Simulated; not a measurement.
Born–Oppenheimer molecular dynamics of CH2O2 + H4N (10 atoms, charge 1, multiplicity 1). It starts from a relaxed structure.

These are results of RKS PBE0-D4/6-31G*, not measurements.

```json
{
 "ensemble": "NVE (velocity Verlet)",
 "time step": "0.5 fs",
 "steps asked": "300",
 "starting velocities drawn for": "1000 K",
 "seed": "210996"
}
```

First frame:

```xyz
10
Properties=species:S:1:pos:R:3
N 0.139 -0.037 -1.963
H 1.106 0.147 -2.245
H -0.142 -0.954 -2.319
H -0.466 0.681 -2.370
H 0.078 -0.009 -0.893
O -0.043 0.155 2.895
C -0.389 -0.134 1.671
O 0.247 0.193 0.679
H 0.790 0.665 2.895
H -1.322 -0.708 1.650
```

(1) What does the run give?

(2) What happens to the structure?

(3) How do temperature and energy run in time?

Answers

(1) The run went to its last step.

| Quantity | Value |
| --- | --- |
| steps done | 300 |
| time covered | 150 fs |
| mean temperature over the second half | 502 K |
| spread of the potential energy over the second half | 9.7 meV per atom |
| mean potential energy of the second half above the start | 52.0 meV per atom |

The conserved energy stayed within 0.87 meV per atom of its start (net change 0.54 meV per atom), so the integration is sound. The temperature averaged 0.50 of the 1000 K drawn at the start: a run that starts near a minimum puts about half its kinetic energy into the potential. A run of 0.15 ps of so small a system gives no equilibrium averages. Limits of this set-up: the dipole of an ion depends on the origin.

(2) The same pairs are bonded in the first frame and the last. Pairs count as bonded within 1.25 times the sum of covalent radii (0.12 Å more for H–H). The details hang on the random start.

(3) 
```tsv
time (fs)	T (K)	potential energy less start (eV)	conserved less start (meV/atom)
0.0	1000	0.000	0.00
7.5	391	0.636	0.72
15.0	298	0.732	0.59
22.5	626	0.390	0.32
30.0	513	0.510	0.60
37.5	509	0.512	0.44
45.0	570	0.451	0.64
52.5	545	0.476	0.55
60.0	358	0.670	0.66
67.5	591	0.425	0.30
75.0	593	0.426	0.50
82.5	277	0.755	0.68
90.0	543	0.476	0.37
97.5	632	0.387	0.68
105.0	509	0.513	0.57
112.5	446	0.577	0.45
120.0	419	0.608	0.78
127.5	576	0.442	0.33
135.0	497	0.526	0.57
142.5	430	0.596	0.62
150.0	540	0.481	0.54
```

Time of the run: 7.1 min on 1 thread of Arm Neoverse V2, with other jobs on the host, peak memory 0.12 GiB.
